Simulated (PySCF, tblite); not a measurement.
# CH3NO: deprotonation, part 3 of 3

tblite 0.8.0 and PySCF 2.14.0. Atoms count from 0. Earlier steps stand in the parts before.

## 27. Deprotonation: M06/def2-SVP

This step combines the energies above: geometries from PBE0-D3(BJ)/def2-SVP, zero-point and thermal terms from PBE0-D3(BJ)/def2-SVP.

The job: settings as JSON, then the geometry in Å.

```
{"job": {"kind": "ac", "geom": {"xc": "PBE0", "basis": "def2-SVP", "d3": "d3bj", "grid": 1}, "hess": 1, "level": {"xc": "M06", "basis": "def2-SVP", "grid": 3, "solvents": ["water"]}}, "charge": 0, "multiplicity": 1}
N     -0.689609    -0.054867    -0.006355
C      0.661551     0.043853    -0.007034
O      1.428572    -0.885753    -0.059563
H     -1.118446    -0.971224    -0.053862
H     -1.278702     0.763998     0.038837
H      1.002513     1.108243     0.047939
```

Output (the driver's rows laid out field by field):

```text
deprotonation site by site, M06/def2-SVP // PBE0-D3(BJ)/def2-SVP

row 1
  formula                 CH2NO
  charge                  -1
  multiplicity            1
  smiles                  N=C[O-]
  kept                    yes
  pieces                  1
  point_group             Cs
  atom                    0
  element                 N
  electronic              1605.46
  enthalpy                1574.24
  free_energy             1544.58
  solution                water 1285.81
  share_gas               1.0
  share_solution          water 1.0

row 2
  formula                 CH2NO
  charge                  -1
  multiplicity            1
  smiles                  N[C-]=O
  kept                    yes
  pieces                  1
  point_group             C1
  atom                    1
  element                 C
  electronic              1740.12
  enthalpy                1706.85
  free_energy             1675.48
  solution                water 1408.76
  share_gas               1.168e-23
  share_solution          water 2.885e-22
```

Run time: 22 s. Hardware: 1 thread of Intel Xeon at 2.70GHz, shared host.

Energy needed to remove a proton (kJ/mol, gas phase, 298 K for the thermal columns):

```
site  product  electronic  enthalpy  free energy
  N0  N=C[O-]      1605.5    1574.2       1544.6
  C1  N[C-]=O      1740.1    1706.8       1675.5
```

Free energies in a continuum (kJ/mol, same sign; the bare proton is left unsolvated, so these are no solution acidities or basicities): water: N0 1285.8, C1 1408.8.

## 28. Single point (CH₃NO): wB97X-D3(BJ)/def2-SVP

Geometry: PBE0-D3(BJ)/def2-SVP.

The job: settings as JSON, then the geometry in Å.

```
{"job": {"kind": "sp", "xc": "wB97X", "basis": "def2-SVP", "d3": "d3bj", "grid": 2}, "charge": 0, "multiplicity": 1}
N     -0.689609    -0.054867    -0.006355
C      0.661551     0.043853    -0.007034
O      1.428572    -0.885753    -0.059563
H     -1.118446    -0.971224    -0.053862
H     -1.278702     0.763998     0.038837
H      1.002513     1.108243     0.047939
```

The log of the run:

```text
coarse grid: 5096 points
cycle   1  E = -169.6427462276  dE =  4.837e-01  |g| = 8.206e-01  |ddm| = 2.411e+00
cycle   2  E = -169.5210558943  dE =  1.217e-01  |g| = 1.203e+00  |ddm| = 1.758e+00
cycle   3  E = -169.7880975322  dE = -2.670e-01  |g| = 5.991e-02  |ddm| = 1.047e+00
cycle   4  E = -169.7887691941  dE = -6.717e-04  |g| = 3.769e-02  |ddm| = 7.082e-02
cycle   5  E = -169.7890740270  dE = -3.048e-04  |g| = 6.130e-03  |ddm| = 3.055e-02
cycle   6  E = -169.7890942474  dE = -2.022e-05  |g| = 2.206e-03  |ddm| = 1.496e-02
cycle   7  E = -169.7890971339  dE = -2.886e-06  |g| = 6.791e-04  |ddm| = 7.510e-03
final grid: 49528 points
cycle   8  E = -169.8131198696  dE = -9.243e-06  |g| = 5.309e-03  |ddm| = 1.179e-02
cycle   9  E = -169.8131160825  dE =  3.787e-06  |g| = 7.221e-03  |ddm| = 8.554e-03
cycle  10  E = -169.8131254845  dE = -9.402e-06  |g| = 2.005e-04  |ddm| = 5.013e-03
cycle  11  E = -169.8131255076  dE = -2.318e-08  |g| = 8.214e-05  |ddm| = 4.560e-04
cycle  12  E = -169.8131255098  dE = -2.155e-09  |g| = 3.206e-05  |ddm| = 1.227e-04
converged SCF energy = -169.8131255098
```

Wall time 2.2 s (1 thread of Intel Xeon at 2.70GHz, shared host).

Energy -169.813126 Eh. This run belongs to a set with a faulty input, which the set's summary names.

## 29. Single point (CH₂NO− (triplet)): wB97X-D3(BJ)/def2-SVP

Geometry: PBE0-D3(BJ)/def2-SVP, that of another charge or spin state.

The job: settings as JSON, then the geometry in Å.

```
{"job": {"kind": "sp", "xc": "wB97X", "basis": "def2-SVP", "d3": "d3bj", "grid": 2}, "charge": -1, "multiplicity": 3}
N     -0.735900    -0.119880    -0.013385
C      0.573673     0.017720    -0.003827
O      1.454497    -0.859992    -0.004824
H     -1.114402     0.834018    -0.008802
H      0.960037     1.113508     0.007422
```

The log of the run:

```text
coarse grid: 4480 points
cycle   1  E = -168.7911013382  dE =  5.378e-01  |g| = 5.822e-01  |ddm| = 1.884e+00
cycle   2  E = -168.7021816929  dE =  8.892e-02  |g| = 8.017e-01  |ddm| = 1.427e+00
cycle   3  E = -168.9426881295  dE = -2.405e-01  |g| = 1.126e-01  |ddm| = 8.598e-01
cycle   4  E = -168.9487727305  dE = -6.085e-03  |g| = 5.973e-02  |ddm| = 1.478e-01
cycle   5  E = -168.9508772402  dE = -2.105e-03  |g| = 2.454e-02  |ddm| = 7.103e-02
cycle   6  E = -168.9517854364  dE = -9.082e-04  |g| = 2.067e-02  |ddm| = 5.667e-02
cycle   7  E = -168.9527165631  dE = -9.311e-04  |g| = 1.589e-02  |ddm| = 6.731e-02
cycle   8  E = -168.9540863677  dE = -1.370e-03  |g| = 7.871e-03  |ddm| = 1.405e-01
cycle   9  E = -168.9546632738  dE = -5.769e-04  |g| = 2.126e-03  |ddm| = 1.277e-01
cycle  10  E = -168.9547064155  dE = -4.314e-05  |g| = 8.312e-04  |ddm| = 3.350e-02
cycle  11  E = -168.9547101239  dE = -3.708e-06  |g| = 4.840e-04  |ddm| = 9.899e-03
final grid: 44152 points
cycle  12  E = -168.9795323041  dE = -8.782e-06  |g| = 3.035e-03  |ddm| = 7.590e-03
cycle  13  E = -168.9795316186  dE =  6.855e-07  |g| = 3.935e-03  |ddm| = 5.359e-03
cycle  14  E = -168.9795383374  dE = -6.719e-06  |g| = 5.778e-04  |ddm| = 3.069e-03
cycle  15  E = -168.9795400702  dE = -1.733e-06  |g| = 5.994e-04  |ddm| = 1.738e-03
cycle  16  E = -168.9795400621  dE =  8.099e-09  |g| = 5.992e-04  |ddm| = 7.777e-06
cycle  17  E = -168.9795318438  dE =  8.218e-06  |g| = 2.790e-04  |ddm| = 1.187e-02
cycle  18  E = -168.9795310047  dE =  8.391e-07  |g| = 1.727e-04  |ddm| = 4.143e-03
cycle  19  E = -168.9795310086  dE = -3.918e-09  |g| = 1.045e-04  |ddm| = 1.309e-03
cycle  20  E = -168.9795310558  dE = -4.714e-08  |g| = 7.302e-05  |ddm| = 5.992e-04
cycle  21  E = -168.9795310894  dE = -3.367e-08  |g| = 5.016e-05  |ddm| = 6.418e-04
cycle  22  E = -168.9795311076  dE = -1.817e-08  |g| = 2.571e-05  |ddm| = 7.135e-04
cycle  23  E = -168.9795311081  dE = -4.820e-10  |g| = 2.431e-05  |ddm| = 8.360e-05
converged SCF energy = -168.9795311081
```

Wall time 5.6 s (1 thread of Intel Xeon at 2.70GHz, shared host).

Energy -168.979531 Eh. This run belongs to a set with a faulty input, which the set's summary names.

## 30. Single point (CH2NO− (triplet)): wB97X-D3(BJ)/def2-SVP

Geometry: PBE0-D3(BJ)/def2-SVP, that of another charge or spin state.

The job: settings as JSON, then the geometry in Å.

```
{"job": {"kind": "sp", "xc": "wB97X", "basis": "def2-SVP", "d3": "d3bj", "grid": 2}, "charge": -1, "multiplicity": 3}
N     -0.749793    -0.238054    -0.214941
C      0.491564     0.480836    -0.049890
O      1.473829    -0.275634    -0.110537
H     -0.664331    -1.254729    -0.025907
H     -1.530798     0.189455     0.278716
```

The log of the run:

```text
coarse grid: 4480 points
cycle   1  E = -168.8683323685  dE =  3.516e-01  |g| = 5.656e-01  |ddm| = 1.873e+00
cycle   2  E = -168.8240457899  dE =  4.429e-02  |g| = 7.122e-01  |ddm| = 1.265e+00
cycle   3  E = -169.0111019840  dE = -1.871e-01  |g| = 6.336e-02  |ddm| = 6.598e-01
cycle   4  E = -169.0134046531  dE = -2.303e-03  |g| = 2.891e-02  |ddm| = 8.578e-02
cycle   5  E = -169.0140238363  dE = -6.192e-04  |g| = 9.823e-03  |ddm| = 4.229e-02
cycle   6  E = -169.0141497200  dE = -1.259e-04  |g| = 5.116e-03  |ddm| = 2.122e-02
cycle   7  E = -169.0141942445  dE = -4.452e-05  |g| = 2.454e-03  |ddm| = 1.499e-02
cycle   8  E = -169.0142079598  dE = -1.372e-05  |g| = 9.223e-04  |ddm| = 9.998e-03
cycle   9  E = -169.0142107365  dE = -2.777e-06  |g| = 3.511e-04  |ddm| = 4.863e-03
final grid: 44152 points
cycle  10  E = -169.0388128997  dE = -9.932e-06  |g| = 3.585e-03  |ddm| = 7.976e-03
cycle  11  E = -169.0388106730  dE =  2.227e-06  |g| = 4.503e-03  |ddm| = 5.561e-03
cycle  12  E = -169.0388180421  dE = -7.369e-06  |g| = 2.116e-04  |ddm| = 2.942e-03
cycle  13  E = -169.0388181198  dE = -7.773e-08  |g| = 1.280e-04  |ddm| = 6.255e-04
cycle  14  E = -169.0388181471  dE = -2.730e-08  |g| = 5.864e-05  |ddm| = 3.760e-04
cycle  15  E = -169.0388181607  dE = -1.357e-08  |g| = 3.463e-05  |ddm| = 3.662e-04
cycle  16  E = -169.0388181657  dE = -5.012e-09  |g| = 1.679e-05  |ddm| = 2.615e-04
converged SCF energy = -169.0388181657
```

Wall time 3.4 s (1 thread of Intel Xeon at 2.70GHz, shared host).

Energy -169.038818 Eh. This run belongs to a set with a faulty input, which the set's summary names.

## 31. Deprotonation: wB97X-D3(BJ)/def2-SVP

This step combines the energies above: geometries from PBE0-D3(BJ)/def2-SVP, zero-point and thermal terms from PBE0-D3(BJ)/def2-SVP.

The job: settings as JSON, then the geometry in Å.

```
{"job": {"kind": "ac", "geom": {"xc": "PBE0", "basis": "def2-SVP", "d3": "d3bj", "grid": 1}, "hess": 1, "level": {"xc": "wB97X", "basis": "def2-SVP", "d3": "d3bj"}}, "charge": 0, "multiplicity": 1}
N     -0.689609    -0.054867    -0.006355
C      0.661551     0.043853    -0.007034
O      1.428572    -0.885753    -0.059563
H     -1.118446    -0.971224    -0.053862
H     -1.278702     0.763998     0.038837
H      1.002513     1.108243     0.047939
```

Output (the driver's rows laid out field by field):

```text
deprotonation site by site, wB97X-D3(BJ)/def2-SVP // PBE0-D3(BJ)/def2-SVP

row 1
  formula                 CH2NO
  charge                  -1
  multiplicity            1
  smiles                  N=C[O-]
  kept                    yes
  pieces                  1
  point_group             Cs
  atom                    0
  element                 N
  electronic              2188.6
  enthalpy                2157.39
  free_energy             2127.72
  flags                   spin_contaminated
  share_gas               1.177e-28

row 2
  formula                 CH2NO
  charge                  -1
  multiplicity            1
  smiles                  N[C-]=O
  kept                    yes
  pieces                  1
  point_group             C1
  atom                    1
  element                 C
  electronic              2032.94
  enthalpy                1999.68
  free_energy             1968.3
  flags                   spin_contaminated
  share_gas               1.0
```

Run time: 12 s. Hardware: 1 thread of Intel Xeon at 2.70GHz, shared host.

Diagnosis: the input is at fault (one of the partners is given too high a spin), so its values are no properties of the molecule.

## 32. Outcome

What follows sums up all 3 parts.

| quantity | value |
| --- | --- |
| strongest single infrared mode (GFN2-xTB) | 1795 cm⁻¹, 577 km/mol |
| zero-point energy (GFN2-xTB) | 27.3 kcal/mol |
| point group | Cs |
| rotational constants (main isotopes) | 73.91, 11.39, 9.87 GHz |
| ΔH of deprotonation, N0 (wB97X-D3(BJ)/ma-def2-TZVP) | 1532.7 kJ/mol |
| ΔH of deprotonation, C1 (wB97X-D3(BJ)/ma-def2-TZVP) | 1645.0 kJ/mol |
| ΔH of deprotonation, N0 (M06/def2-SVP) | 1574.2 kJ/mol |
| ΔH of deprotonation, C1 (M06/def2-SVP) | 1706.8 kJ/mol |
| runs | 0 failed, 1 ended on unsound input |

In words: All 12 modes are real, so the xTB geometry is a minimum. The strongest single mode, at 1795 cm⁻¹, moves mainly C1 and O2. GFN2-xTB is a fitted tight-binding method: band positions and strengths are rough. Its intensities can rank the bands wrongly. The optimisation took 2 steps and gained 0.009 eV; among the close pairs (by a distance rule), C1–H5 changed most, from 1.106 to 1.119 Å (PBE0/def2-SVP). At wB97X-D3(BJ)/ma-def2-TZVP the ΔH of deprotonation runs from 1532.7 kJ/mol (N0) to 1645.0 kJ/mol (C1). At M06/def2-SVP the ΔH of deprotonation runs from 1574.2 kJ/mol (N0) to 1706.8 kJ/mol (C1). def2-SVP has no diffuse functions, so free anions lie too high and their energies here are off.
